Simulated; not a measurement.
**bcc Li**

Level of theory: PBE (plane waves, PAW).

Numerical settings: plane-wave cutoff 500 eV, 16×16×1 k mesh (along the axes of the cell as run), Fermi–Dirac smearing 0.1 eV, scalar-relativistic PAW data made under PBE.

Cell: relaxed at this level.

surface energy of the (310) face: 0.49 J/m²
work function of the (310) face: 2.98 eV

The slab of 10 atoms is relaxed and unreconstructed.
